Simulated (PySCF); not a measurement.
# Simulated absorption spectrum

C4H11N.
SMILES: `CC(C)(C)N`

Computed, not measured: TDDFT B3LYP/def2-SVPD, vertical, gas phase, core orbitals frozen in the response (PySCF). Geometry: GFN2-xTB; no solvent, vibrations or thermal averaging. Torsions of this conformer, `[CH3:1][C:2]([CH3:3])([CH3:4])[NH2:5]`: H–N5–C2–C1 -59°, H–N5–C2–C1 60°.

Computed states:

```json
{"state": "S1", "E (eV)": "5.90", "f": "0.034"}
{"state": "S2", "E (eV)": "7.09", "f": "0.0007"}
{"state": "S3", "E (eV)": "7.10", "f": "0.0010"}
{"state": "S4", "E (eV)": "7.44", "f": "0.0087"}
{"state": "S5", "E (eV)": "7.74", "f": "0.023"}
{"state": "S6", "E (eV)": "7.79", "f": "0.0051"}
{"state": "S7", "E (eV)": "8.33", "f": "0.076"}
{"state": "S8", "E (eV)": "8.39", "f": "0.082"}
```

Each state is given a Gaussian of 0.3 eV full width at half maximum, with ε(max) = 2.175×10⁸ f / Δν̃ (Δν̃ the width in cm⁻¹). The width is an assumption, not a result. The curve ends short of the highest state used, and states not computed would add to its high-energy end.

Problem. Give the broadened spectrum and its maxima.

Solution. 
λ (nm), ε (L mol⁻¹ cm⁻¹) and a bar:
```
    159.1       2383 ########################
    161.4       2354 #######################
    163.8       1443 ##############
    166.1        994 ##########
    168.5        679 #######
    170.9        344 ###
    173.2        202 ##
    175.6        152 ##
    177.9         90 #
    180.3         33 
    182.6          8 
    185.0          1 
    187.3          0 
    189.7          0 
    192.0          0 
    194.4          3 
    196.8         24 
    199.1        120 #
    201.5        447 ####
    203.8       1122 ###########
    206.2       2115 #####################
    208.5       2893 #############################
    210.9       3011 ##############################
    213.2       2420 ########################
    215.6       1500 ###############
    218.0        732 #######
    220.3        298 ###
    222.7         95 #
    225.0         27 
    227.4          6
```

Maxima: 210 nm (5.90 eV), ε about 3100, made up of S1 (100%); 160 nm (7.74 eV), ε about 2600, made up of S5 (81%) and S6 (17%) (ε in L mol⁻¹ cm⁻¹; maxima over ε = 5, shares over 10%).

Problem. Coming from long wavelengths, where does ε first pass 100 L mol⁻¹ cm⁻¹?

Solution. At about 223 nm (5.57 eV), 0.33 eV below S1.

Problem. What would ε be at 5.90 eV, the highest of these maxima, with half the width (0.15 eV)?

Solution. About 6130 L mol⁻¹ cm⁻¹ against 3070, a factor of about 2.00; a lone state at its own centre would give exactly 2.

Problem. On this curve, what absorbance would a 10⁻⁴ mol/L sample give at 222 nm over a 1 cm path?

Solution. 222 nm is 5.585 eV, where ε is about 140 L mol⁻¹ cm⁻¹, so A = ε c l ≈ 0.014 (Beer–Lambert, with the gas-phase spectrum and the assumed width).

Cost: the TDDFT B3LYP/def2-SVPD run behind this (16 atoms in its input) took 39 s of wall time on one thread (processor not recorded).
